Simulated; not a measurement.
The input, for the program:

```yaml
crystal:
  periodic: [false, false, false]
  atoms:
    - {symbol: C, position_ang: [0.018190, -0.058440, -0.001078]}
    - {symbol: H, position_ang: [-0.146685, 0.364402, -0.985646]}
    - {symbol: H, position_ang: [-0.070064, 0.331978, 0.998496]}
basis:
  gaussian: {orbitals: cc-pVDZ}
magnetization: {spin_polarized: false, initial_magnetization: 2}
correlation: {method: fic_mrcisd_q, electrons: valence, active_space: {window: {electrons: 4, orbitals: 8}, states: [{multiplicity: 3, weights: [0.5, 0.5]}], root: 1}}
accuracy: high
```

```sh
$ dft run in.yaml --threads 1 --pin off --events-out ev --progress --plain --max-ram 2393MiB
```

The program prints:

```
459 factors; integrals over basis functions are off by at most 2.7e-9 eV
mean field evaluation 1: about -1058.5158 eV, gradient 9.6e0 eV
mean field evaluation 2: about -1058.5157 eV, gradient 9.6e0 eV
mean field evaluation 4: about -1059.1029 eV, gradient 5.2e-1 eV
mean field evaluation 8: about -1059.1068 eV, gradient 3.8e-4 eV
mean field -1059.10675977 eV, -38.9214555332 hartree, gradient 1.3e-8 eV, S^2 2.000000; 0 other end points of the search recorded, 0 dependent functions left out
reference -1059.10675977 eV, -38.9214555332 hartree; 5, 3 occupied and 19, 21 virtual orbitals, 459 factors
state -1060.02601623 eV, -38.9552375852 hartree
state -1052.62037785 eV, -38.6830853941 hartree
contracted CI cycle   1: correlation 0.00000000 eV, 0.0000000000 hartree, residual 1.29e1 eV
contracted CI cycle   2: correlation -2.18136713 eV, -0.0801637635 hartree, residual 2.48e0 eV
contracted CI cycle   3: correlation -2.26997750 eV, -0.0834201343 hartree, residual 6.79e-1 eV
contracted CI cycle   4: correlation -2.27753371 eV, -0.0836978202 hartree, residual 2.09e-1 eV
contracted CI cycle   5: correlation -2.27823793 eV, -0.0837236998 hartree, residual 6.46e-2 eV
contracted CI cycle   6: correlation -2.27830051 eV, -0.0837259995 hartree, residual 1.84e-2 eV
...
state -1060.02601623 eV, -38.9552375852 hartree; corrected -1062.38842980 eV, -39.0420546823 hartree
...
contracted CI cycle   7: correlation -2.20612247 eV, -0.0810735055 hartree, residual 2.37e-2 eV
contracted CI cycle   8: correlation -2.20613417 eV, -0.0810739352 hartree, residual 1.05e-2 eV
contracted CI cycle   9: correlation -2.20613648 eV, -0.0810740204 hartree, residual 4.81e-3 eV
contracted CI cycle  10: correlation -2.20613696 eV, -0.0810740378 hartree, residual 2.01e-3 eV
contracted CI cycle  11: correlation -2.20613703 eV, -0.0810740404 hartree, residual 6.82e-4 eV
contracted CI cycle  12: correlation -2.20613703 eV, -0.0810740406 hartree, residual 2.15e-4 eV
contracted CI cycle  13: correlation -2.20613704 eV, -0.0810740407 hartree, residual 6.76e-5 eV
contracted CI cycle  14: correlation -2.20613704 eV, -0.0810740407 hartree, residual 2.16e-5 eV
contracted CI cycle  15: correlation -2.20613704 eV, -0.0810740407 hartree, residual 6.83e-6 eV
contracted CI cycle  16: correlation -2.20613704 eV, -0.0810740407 hartree, residual 2.02e-6 eV
state -1052.62037785 eV, -38.6830853941 hartree; corrected -1054.91887886 eV, -38.7675537484 hartree
Total energy: -1054.91887886 eV, -38.7675537484 hartree
```

Ran on 1 thread of Arm Neoverse V1, shared host: 3.2 s wall, 0.2 GiB peak host memory.
